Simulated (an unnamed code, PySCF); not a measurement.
System: SO$_{2}$ (charge 0, triplet). This is an excited triplet: at this geometry the singlet lies 2.83 eV lower at wB97M-V/def2-TZVPD. 
Geometry from a B3LYP-D3(BJ)/def2-TZVP (unnamed code) optimisation:
SMILES: [O][S]=O
```xyz
3

S     -0.0004    -0.0018     0.3431
O      0.0152     1.3359    -0.3360
O     -0.0143    -1.3323    -0.3502
```
Charge 0, spin multiplicity 3.

Total electronic energies in hartree. Cores are frozen in the correlated levels unless marked. Open shells are spin-unrestricted. Spin-orbit coupling is left out. Non-relativistic unless marked X2C. 

The Hartree-Fock reference is unstable (checked in the largest basis), which strains HF and MP2. 

```
level                           program  energy (Eh)
-----------------------  --------------  -----------
RI-HF/aug-cc-pV(T+d)Z           unnamed   -547.21646
RI-HF/aug-cc-pV(Q+d)Z           unnamed   -547.23073
RI-HF/cc-pV(Q+d)Z               unnamed   -547.22966
PBE/def2-TZVPD                  unnamed   -548.30299
BP86-D4/def2-TZVPD        PySCF + dftd4   -548.66545
BP86/def2-TZVPD                   PySCF   -548.66339
TPSS/def2-TZVPD                   PySCF   -548.65625
TPSS-D3(BJ)/def2-TZVPD    PySCF + dftd3   -548.65797
M06-L-D4/def2-TZVPD       PySCF + dftd4   -548.58111
PBE0-D4/def2-TZVP       unnamed + dftd4   -548.30756
LC-wPBE/def2-TZVPD              unnamed   -548.39062
B2GP-PLYP-D4/def2-TZVPD  unnamed + dftd4   -548.31100
RI-MP2/cc-pV(Q+d)Z              unnamed   -547.84389
CCSD/6-31G                      unnamed   -547.20685
CCSD/aug-cc-pV(D+d)Z            unnamed   -547.68049
CCSD/cc-pV(D+d)Z                unnamed   -547.61915
CCSD/aug-cc-pV(T+d)Z            unnamed   -547.85447
CCSD(T)/cc-pV(D+d)Z             unnamed   -547.63934
CCSD(T)/cc-pV(T+d)Z             unnamed   -547.86998
CCSD(T)/cc-pVTZ                 unnamed   -547.85899
CCSD(T)/cc-pwCVTZ               unnamed   -547.88468
X2C-CCSD(T)/cc-pVTZ-DK          unnamed   -549.04339
```

Totals of different functionals don't rank their quality; only differences between species are comparable.
